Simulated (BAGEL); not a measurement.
**UHF/STO-3G (density fitting with qzvpp-jkfit) run of NH2 (SMILES [NH2])**

What is the vertical doublet–quartet gap of NH2 at UHF/STO-3G (density fitting with qzvpp-jkfit)? 

Program for the calculation: BAGEL 1.2.2.

1 further run of the same task is left out (set aside as unsound or not needed).

### 1 The system as given

NH2 has 3 atoms, charge 0, and is taken as a doublet. SMILES: `[NH2]`. The coordinates come from a GFN2-xTB relaxation.

Bond lengths: N1–H2 1.014 Å, N1–H3 1.014 Å. Angles: H2–N1–H3 110.0°.

### 2 A single-point energy at UHF/STO-3G (density fitting with qzvpp-jkfit)

File input.json:

```json
{ "bagel": [

{
  "title": "molecule",
  "basis": "sto-3g",
  "df_basis": "qzvpp-jkfit",
  "angstrom": "true",
  "geometry": [
    { "atom": "N", "xyz": [       0.307180,      -0.182210,       0.151440 ] },
    { "atom": "H", "xyz": [       0.155580,       0.820260,       0.174790 ] },
    { "atom": "H", "xyz": [      -0.462760,      -0.638040,      -0.326220 ] }
  ]
},

{
  "title": "uhf",
  "nopen": 1
},

{
  "title": "print",
  "file": "orbitals.molden",
  "orbitals": "true"
}

]}
```

Launch:

```sh
$ BAGEL_NUM_THREADS=1 BAGEL input.json > input.out
```

The log of the run:

```text
* using 1 threads per process

  ===============================================================
  ===============================================================

  *** Geometry ***

  { "atom" : "N", "xyz" : [      0.580486,     -0.344327,      0.286180 ] },
  { "atom" : "H", "xyz" : [      0.294004,      1.550067,      0.330305 ] },
  { "atom" : "H", "xyz" : [     -0.874490,     -1.205721,     -0.616466 ] },

  Number of auxiliary basis functions:      113

  Since a DF basis is specified, we compute 2- and 3-index integrals:
    o Being stored without compression. Storage requirement is 0.000 GB

  Number of basis functions:        7
  Number of electrons      :        9

    * METHOD: MOLECULE                             0.01

  *** Open-shell HF ***

  === Nuclear Repulsion ===
     7.6232486403

      * DIIS with orbital gradients will be used.

  === UHF iteration (sto-3g) ===
      0        -54.82434495          0.03851900           0.00
      1        -54.83218401          0.00407979           0.00
      2        -54.83270906          0.00134857           0.00
      3        -54.83290769          0.00021662           0.00
      4        -54.83295221          0.00004084           0.00
      5        -54.83296271          0.00001641           0.00
      6        -54.83296700          0.00000048           0.00
      7        -54.83296700          0.00000003           0.00
      8        -54.83296700          0.00000002           0.00
      9        -54.83296700          0.00000001           0.00
    * SCF iteration converged.

    * S^2 (UHF) is 0.7570

    * Permanent dipole moment:
           (    0.556261,    -0.330057,     0.274221) a.u.

    * METHOD: UHF                                  0.02

    * METHOD: PRINT                                0.00

  ===============================================================
```

Wall time 0.18 s (1 thread of Arm Neoverse V2, shared host).

### 3 The quartet

File job.json:

```json
{ "bagel": [

{
  "title": "molecule",
  "basis": "sto-3g",
  "df_basis": "qzvpp-jkfit",
  "angstrom": true,
  "geometry": [
    { "atom": "N", "xyz": [       0.307180,      -0.182210,       0.151440 ] },
    { "atom": "H", "xyz": [       0.155580,       0.820260,       0.174790 ] },
    { "atom": "H", "xyz": [      -0.462760,      -0.638040,      -0.326220 ] }
  ]
},

{ "title": "uhf", "nopen": 3 },

{ "title": "print", "file": "orbitals.molden", "orbitals": true }

]}
```

Launch:

```sh
$ BAGEL_NUM_THREADS=1 BAGEL job.json > job.out
```

The log of the run:

```text
* using 1 threads per process

  ===============================================================
  ===============================================================

  *** Geometry ***

  { "atom" : "N", "xyz" : [      0.580486,     -0.344327,      0.286180 ] },
  { "atom" : "H", "xyz" : [      0.294004,      1.550067,      0.330305 ] },
  { "atom" : "H", "xyz" : [     -0.874490,     -1.205721,     -0.616466 ] },

  Number of auxiliary basis functions:      113

  Since a DF basis is specified, we compute 2- and 3-index integrals:
    o Being stored without compression. Storage requirement is 0.000 GB

  Number of basis functions:        7
  Number of electrons      :        9

    * METHOD: MOLECULE                             0.01

  *** Open-shell HF ***

  === Nuclear Repulsion ===
     7.6232486403

      * DIIS with orbital gradients will be used.

  === UHF iteration (sto-3g) ===
      0        -54.37161130          0.01759000           0.00
      1        -54.37469520          0.00355171           0.00
      2        -54.37509387          0.00071314           0.00
      3        -54.37518814          0.00026340           0.00
      4        -54.37519258          0.00024618           0.00
      5        -54.37520829          0.00008707           0.00
      6        -54.37521059          0.00001969           0.00
      7        -54.37521061          0.00002050           0.00
      8        -54.37521138          0.00001840           0.00
      9        -54.37521195          0.00001164           0.00
     10        -54.37521310          0.00001771           0.00
     11        -54.37521313          0.00001382           0.00
     12        -54.37521316          0.00000146           0.00
     13        -54.37521316          0.00000094           0.00
     14        -54.37521316          0.00000043           0.00
     15        -54.37521316          0.00000009           0.00
     16        -54.37521316          0.00000004           0.00
     17        -54.37521316          0.00000002           0.00
     18        -54.37521316          0.00000001           0.00
    * SCF iteration converged.

    * S^2 (UHF) is 3.7556

    * Permanent dipole moment:
           (   -0.243766,     0.070689,    -0.128119) a.u.

    * METHOD: UHF                                  0.03

    * METHOD: PRINT                                0.00

  ===============================================================
```

Wall time 0.2 s (1 thread of Arm Neoverse V2, shared host).

### 4 Results

At UHF/STO-3G (density fitting with qzvpp-jkfit):

| quantity | value |
| --- | --- |
| doublet: total energy | -54.83297 Eh |
| doublet: dipole moment | 1.79 D |
| doublet: ⟨S²⟩ | 0.757 |
| quartet: total energy | -54.37521 Eh |
| quartet: dipole moment | 0.72 D |
| quartet: ⟨S²⟩ | 3.756 |
| vertical energy of the quartet above the doublet | 12.456 eV |

At this shape the quartet lies 12.46 eV (287 kcal/mol) above the doublet. In a minimal basis such a difference can be off by several eV, whatever the method.
